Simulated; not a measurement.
Input file for the program: R-CCSD(T)/aug-cc-pVDZ on CH5N (SMILES CN).

Input:
```yaml
crystal:
  periodic: [false, false, false]
  atoms:
    - {symbol: C, position_ang: [-0.44688196, 0.59884804, 4.17042392]}
    - {symbol: N, position_ang: [0.66678419, -0.28666847, 3.83839880]}
    - {symbol: H, position_ang: [-0.06182706, 1.48413714, 4.67874462]}
    - {symbol: H, position_ang: [-1.11416140, 0.08972096, 4.86748953]}
    - {symbol: H, position_ang: [-1.04680518, 0.93566292, 3.31417207]}
    - {symbol: H, position_ang: [1.31705996, 0.16329607, 3.20624787]}
    - {symbol: H, position_ang: [0.34102999, -1.13081625, 3.38427963]}
basis:
  gaussian:
    orbitals: aug-cc-pVDZ
magnetization: {spin_polarized: false}
correlation: {method: ccsd_t, electrons: outside_noble_gas}
scf: {lower_state_search: off}
```

Q: What total energy does the run end on?

A: -95.6133 hartree (reference determinant -95.2308, T1 diagnostic 0.009).

Q: How many basis functions does it have, and what does it roughly cost on one machine?

A: 91 functions; roughly 6 core-seconds.
